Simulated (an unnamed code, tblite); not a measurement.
Formation enthalpy (eV/atom) of solids drawn from the class of oxides, at two levels: GFN1-xTB tight binding with its D3(BJ) term, in tblite, supercell at the zone centre, Fermi filling at 1000 K (free energies), no spin polarisation (tblite), and PBE (PAW; the unnamed code).

```
solid                            GFN1-xTB     PBE  shift (eV/atom)
-------------------------------  --------  ------  ---------------
rutile TiO₂                        -3.355  -3.015           +0.340
anatase TiO₂ (metastable phase)    -3.317  -3.048           +0.269
rock-salt CdO                       0.417  -1.009           -1.426
rock-salt CaO                      -1.965  -2.946           -0.981
cuprite Ag₂O                       -0.980  -0.089           +0.891
stishovite (SiO2)                  -4.366  -2.586           +1.780
```

The shifts run from -1.426 eV/atom to +1.780 eV/atom, with a median of +0.304 eV/atom.

Over all 6 rows PBE is the larger in 4.

The solid named is at each level's own relaxed cell; a reference phase can be a single point on another level's cell. Caveats: the cell moved over 20 % in volume from its start (GFN1-xTB: rock-salt CdO); the method was fitted mainly to molecules (GFN1-xTB: rutile TiO2, anatase TiO2, rock-salt CdO, rock-salt CaO, cuprite Ag2O, stishovite (SiO2)); the run uses a supercell at the zone centre in place of a k mesh (GFN1-xTB: rutile TiO2, anatase TiO2, rock-salt CdO, rock-salt CaO, cuprite Ag2O, stishovite (SiO2)). The unnamed code's density-functional and Hartree–Fock values are scalar-relativistic unless marked +SOC, with PAW data made under PBE.
